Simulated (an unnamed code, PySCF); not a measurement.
Dimer: HF (SMILES F) (first 2 atoms) with HF (SMILES F); geometry from B3LYP-D3(BJ)/def2-TZVP, rigid monomers moved along the line of their centres of mass till H2···F3 is 1.63 Å.
(charge 0, multiplicity 1):
```xyz
4

F     -0.084     0.717    -0.149
H     -0.048     0.551     0.767
F      0.324    -0.012     2.246
H      0.999    -0.648     2.243
```

Counterpoise-corrected where a basis set is named; no monomer relaxation.

Correlated levels freeze the cores. CBS(a, b) extrapolates the correlation energy as X⁻³ and adds the Hartree–Fock energy of set b.

Run with the unnamed code (Gaussian basis) for Hartree–Fock, density functionals and correlated methods; PySCF for the dispersion terms.

PBE/def2-TZVPPD gives -3.95 kcal/mol for the interaction energy.

Where do these levels fall relative to PBE: PBE-D3(BJ)/def2-TZVPPD, r2SCAN/def2-TZVPPD, PBE0/def2-TZVPPD, wB97M-V/def2-TZVPPD, MP2/CBS(aug-cc-pVTZ, aug-cc-pVQZ), CCSD(T)/CBS(aug-cc-pVTZ, aug-cc-pVQZ).

PBE-D3(BJ)/def2-TZVPPD -0.25; r2SCAN/def2-TZVPPD -0.56; PBE0/def2-TZVPPD -0.19; wB97M-V/def2-TZVPPD -0.01; MP2/CBS(aug-cc-pVTZ, aug-cc-pVQZ) 0.15; CCSD(T)/CBS(aug-cc-pVTZ, aug-cc-pVQZ) -0.03 kcal/mol. 1 of 6 lie above PBE; the widest gap is to r2SCAN/def2-TZVPPD.

The unnamed code is an electronic-structure program.
